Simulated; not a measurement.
We consider anti-La2O3-type Mg3Sb2, described by r²SCAN (PAW).

Settings: plane-wave cutoff 600 eV, 12×12×6 k mesh (along the axes of the cell as run), scalar-relativistic PAW data made under PBE.

Cell (measured lattice):

```xyz
5
Lattice="4.5619 0.0000 0.0000 -2.2809 3.9507 0.0000 0.0000 0.0000 7.2294" Properties=species:S:1:pos:R:3 pbc="T T T"
Mg     0.0000     0.0000     0.0000
Mg     0.0000     2.6338     4.5808
Mg     2.2809     1.3169     2.6487
Sb     0.0000     2.6338     1.6519
Sb     2.2809     1.3169     5.5775
```

Estimate the elastic constant C12, elastic constant C11, elastic constant C33, polycrystal shear modulus (Hill average), elastic constant C13, elastic constant C44 and elastic constant C66 that the calculation returns.


- elastic constant C12 = 40.7 GPa
- elastic constant C11 = 82.9 GPa
- elastic constant C33 = 87.6 GPa
- polycrystal shear modulus (Hill average) = 19.8 GPa
- elastic constant C13 = 22.2 GPa
- elastic constant C44 = 16.6 GPa
- elastic constant C66 = 21.1 GPa

Note: the cell isn't this level's own, so it is under some stress, which shifts stiffness and frequencies.

Elastic constants are with the ions relaxed.

Spin–orbit coupling is not included.

Static lattice: no zero-point or thermal effects.

The result took around 60 core-minutes (rough).
